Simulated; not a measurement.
Nudged elastic band run: C2H4NO, charge -1

input.yaml

```yaml
crystal:
  periodic: [false, false, false]
  atoms:
    - { symbol: "N", position_ang: [-0.329524, 1.214783, -0.457018] }
    - { symbol: C, position_ang: [0.49947, 0.488461, 0.532576] }
    - { symbol: C, position_ang: [0.699338, -0.866128, 0.608918] }
    - { symbol: O, position_ang: [-0.213951, -1.498207, -0.40656] }
    - { symbol: H, position_ang: [-0.596727, 0.457121, -1.108408] }
    - { symbol: H, position_ang: [-1.236833, 1.457444, -0.013284] }
    - { symbol: H, position_ang: [1.087543, 1.1643, 1.177736] }
    - { symbol: H, position_ang: [0.090674, -2.417774, -0.33396] }
total_charge: -1
basis:
  gaussian: { orbitals: "6-31G*" }
hamiltonian:
  xc: pbe
  dispersion: d4
neb:
  order_check: false
  images: 7
  f_tol: 0.05
  max_iterations: 60
  final_atoms:
    - { symbol: "N", position_ang: [-0.71515793, 1.13139244, -0.05810736] }
    - { symbol: C, position_ang: [0.44649947, 0.47688776, 0.58723102] }
    - { symbol: C, position_ang: [0.81201393, -0.84153546, 0.49229485] }
    - { symbol: O, position_ang: [-0.10108549, -1.47381657, -0.52323128] }
    - { symbol: H, position_ang: [-1.21256013, 0.32471567, -0.4727443] }
    - { symbol: H, position_ang: [-0.37999133, 1.6417473, -0.89832213] }
    - { symbol: H, position_ang: [0.97185535, 1.13945195, 1.29730878] }
    - { symbol: H, position_ang: [0.17841612, -2.39884308, -0.42442956] }
  initial_path:
    images:
      - { positions_ang: [[-0.329524, 1.214783, -0.457018], [0.49947, 0.488461, 0.532576], [0.699338, -0.866128, 0.608918], [-0.213951, -1.498207, -0.40656], [-0.596727, 0.457121, -1.108408], [-1.236833, 1.457444, -0.013284], [1.087543, 1.1643, 1.177736], [0.090674, -2.417774, -0.33396]] }
      - { positions_ang: [[-0.3908622, 1.18967928, -0.43706206], [0.47753084, 0.47003947, 0.51950042], [0.70766727, -0.86888216, 0.59716513], [-0.19389407, -1.55232978, -0.39553415], [-0.5855674, 0.5081655, -1.15377162], [-1.19057644, 1.56251121, 0.01895201], [1.05331519, 1.15452951, 1.1629264], [0.12237681, -2.46371301, -0.31217614]] }
      - { positions_ang: [[-0.45220039, 1.16457555, -0.41710611], [0.45559168, 0.45161794, 0.50642483], [0.71599655, -0.87163633, 0.58541226], [-0.17383715, -1.60645255, -0.3845083], [-0.57440781, 0.55920999, -1.19913523], [-1.14431989, 1.66757841, 0.05118803], [1.01908738, 1.14475901, 1.1481168], [0.15407962, -2.50965202, -0.29039228]] }
      - { positions_ang: [[-0.51353859, 1.13947183, -0.39715017], [0.43365252, 0.4331964, 0.49334925], [0.72432582, -0.87439049, 0.5736594], [-0.15378022, -1.66057533, -0.37348245], [-0.56324821, 0.61025449, -1.24449885], [-1.09806333, 1.77264562, 0.08342404], [0.98485957, 1.13498852, 1.1333072], [0.18578244, -2.55559104, -0.26860843]] }
      - { positions_ang: [[-0.57487678, 1.1143681, -0.37719422], [0.41171336, 0.41477487, 0.48027366], [0.7326551, -0.87714465, 0.56190653], [-0.13372329, -1.71469811, -0.3624566], [-0.55208861, 0.66129899, -1.28986247], [-1.05180678, 1.87771283, 0.11566006], [0.95063176, 1.12521803, 1.1184976], [0.21748525, -2.60153005, -0.24682457]] }
      - { positions_ang: [[-0.60994707, 1.11862419, -0.29742251], [0.42040988, 0.43030309, 0.507013], [0.75249481, -0.86824236, 0.54450361], [-0.12556384, -1.65447772, -0.40265027], [-0.71720649, 0.57715316, -1.08558293], [-0.88385291, 1.81872144, -0.13783549], [0.95593766, 1.12877651, 1.1632004], [0.20771796, -2.55085831, -0.29122582]] }
      - { positions_ang: [[-0.64501736, 1.12288027, -0.21765079], [0.42910641, 0.44583131, 0.53375234], [0.77233451, -0.85934006, 0.52710069], [-0.11740439, -1.59425734, -0.44284394], [-0.88232437, 0.49300733, -0.88130339], [-0.71589905, 1.75973006, -0.39133104], [0.96124356, 1.13233499, 1.20790319], [0.19795068, -2.50018656, -0.33562706]] }
      - { positions_ang: [[-0.68008764, 1.12713636, -0.13787907], [0.43780294, 0.46135954, 0.56049168], [0.79217422, -0.85043776, 0.50969777], [-0.10924494, -1.53403696, -0.48303761], [-1.04744225, 0.4088615, -0.67702385], [-0.54794519, 1.70073868, -0.64482659], [0.96654946, 1.13589347, 1.25260598], [0.1881834, -2.44951482, -0.38002831]] }
      - { positions_ang: [[-0.71515793, 1.13139244, -0.05810736], [0.44649947, 0.47688776, 0.58723102], [0.81201393, -0.84153546, 0.49229485], [-0.10108549, -1.47381657, -0.52323128], [-1.21256013, 0.32471567, -0.4727443], [-0.37999133, 1.6417473, -0.89832213], [0.97185535, 1.13945195, 1.29730878], [0.17841612, -2.39884308, -0.42442956]] }
```

Run as:

```bash
$ dft run input.yaml --threads 1 --pin off --max-ram 2048MiB --backend cpu --events-out ev --progress --plain --runs-dir out
```

Output, in part (warnings, iteration lines, the closing report on the highest movable image, with atoms numbered from 0):

```
NEB end point (image 0): max|allowed force component| = 5.183e-3 eV/Å (the criterion of neb.relax_end_points is 1.000e-2)
NEB end point (image 8): max|allowed force component| = 6.131e-3 eV/Å (the criterion of neb.relax_end_points is 1.000e-2)
NEB iter   1: max|band force component| = 5.446e1 eV/Å  barrier→ = 7.1341 eV  barrier← = 7.1341 eV  Δτ_max = 0.1970 Å  (243 SCF iters)
NEB iter   2: max|band force component| = 5.121e0 eV/Å  barrier→ = 0.6506 eV  barrier← = 0.6506 eV  Δτ_max = 0.1451 Å  (236 SCF iters)
NEB iter   3: max|band force component| = 3.261e0 eV/Å  barrier→ = 0.4999 eV  barrier← = 0.4999 eV  Δτ_max = 0.1921 Å  (225 SCF iters)
NEB iter   4: max|band force component| = 9.399e-1 eV/Å  barrier→ = 0.4378 eV  barrier← = 0.4378 eV  Δτ_max = 0.1066 Å  (254 SCF iters)
NEB iter   5: max|band force component| = 7.864e-1 eV/Å  barrier→ = 0.4086 eV  barrier← = 0.4086 eV  Δτ_max = 0.0563 Å  (213 SCF iters)
NEB iter   6: max|band force component| = 5.563e-1 eV/Å  barrier→ = 0.4009 eV  barrier← = 0.4009 eV  Δτ_max = 0.1553 Å  (222 SCF iters)
NEB iter   7: max|band force component| = 5.178e-1 eV/Å  barrier→ = 0.4056 eV  barrier← = 0.4055 eV  Δτ_max = 0.1696 Å  (219 SCF iters)
NEB iter   8: max|band force component| = 1.074e0 eV/Å  barrier→ = 0.4336 eV  barrier← = 0.4336 eV  Δτ_max = 0.0855 Å  (217 SCF iters)
NEB iter   9: max|band force component| = 7.522e-1 eV/Å  barrier→ = 0.4362 eV  barrier← = 0.4362 eV  Δτ_max = 0.1825 Å  (217 SCF iters)
NEB iter  10: max|band force component| = 8.167e-1 eV/Å  barrier→ = 0.3511 eV  barrier← = 0.3510 eV  Δτ_max = 0.1910 Å  (236 SCF iters)
NEB iter  11: max|band force component| = 1.209e0 eV/Å  barrier→ = 0.3874 eV  barrier← = 0.3874 eV  Δτ_max = 0.1797 Å  (238 SCF iters)
NEB iter  12: max|band force component| = 1.102e0 eV/Å  barrier→ = 0.5520 eV  barrier← = 0.5520 eV  Δτ_max = 0.1807 Å  (236 SCF iters)
NEB iter  13: max|band force component| = 5.079e-1 eV/Å  barrier→ = 0.4144 eV  barrier← = 0.4144 eV  CI = image 5  Δτ_max = 0.1052 Å  (232 SCF iters)
NEB iter  14: max|band force component| = 5.609e-1 eV/Å  barrier→ = 0.4486 eV  barrier← = 0.4486 eV  CI = image 5  Δτ_max = 0.0305 Å  (216 SCF iters)
NEB iter  15: max|band force component| = 1.145e-1 eV/Å  barrier→ = 0.4359 eV  barrier← = 0.4359 eV  CI = image 5  Δτ_max = 0.0254 Å  (221 SCF iters)
NEB iter  16: max|band force component| = 1.028e-1 eV/Å  barrier→ = 0.4343 eV  barrier← = 0.4343 eV  CI = image 5  Δτ_max = 0.0109 Å  (223 SCF iters)
NEB iter  17: max|band force component| = 4.347e-2 eV/Å  barrier→ = 0.4339 eV  barrier← = 0.4339 eV  CI = image 5  Δτ_max = 0.0000 Å  (571 SCF iters)
Total energy: -5665.80051589 eV, -208.2143285416 hartree
Atom 0 at    -0.531584     1.034842    -0.308039 Å, force     0.023674    -0.019370     0.013983 eV/Å
Atom 1 at     0.428933     0.409084     0.564930 Å, force    -0.026968     0.025416    -0.019174 eV/Å
Atom 2 at     0.766457    -0.917353     0.596663 Å, force     0.017580    -0.011839     0.008536 eV/Å
Atom 3 at    -0.080633    -1.598520    -0.463945 Å, force     0.000195     0.007961    -0.002297 eV/Å
Atom 4 at    -0.984467     0.428131    -0.979476 Å, force    -0.005119     0.002874     0.001456 eV/Å
Atom 5 at    -0.767882     2.019218    -0.292123 Å, force    -0.012759     0.013676    -0.011323 eV/Å
Atom 6 at     0.914465     1.128780     1.245786 Å, force     0.005692    -0.018397     0.006003 eV/Å
Atom 7 at     0.254700    -2.504182    -0.363796 Å, force    -0.002296    -0.000322     0.002815 eV/Å
Dipole moment:    -0.484471     0.350948    -0.444859 e Å
```

It converged. A vibrational analysis at the climbing image gives one clearly imaginary mode, 827i cm⁻¹: a first-order saddle point. Limits of this set-up: an anion without diffuse functions, the dipole of an ion depends on the origin.

Final band (atoms are numbered from 1 in the order of the input):

| image | path coordinate (Å) | energy (eV) | height of N1 over the plane of its neighbours (Å) |
| --- | --- | --- | --- |
| 0 | 0.00 | 0.00 | 0.47 |
| 1 | 0.24 | 0.01 | 0.46 |
| 2 | 0.49 | 0.03 | 0.45 |
| 3 | 0.73 | 0.07 | 0.43 |
| 4 | 0.98 | 0.23 | 0.27 |
| 5 | 1.22 | 0.43 | 0.00 |
| 6 | 1.63 | 0.10 | -0.40 |
| 7 | 2.04 | 0.02 | -0.46 |
| 8 | 2.45 | 0.00 | -0.47 |

Time of the run: 2.9 min on 1 thread of Arm Neoverse V2 (shared host), peak memory 0.12 GiB.
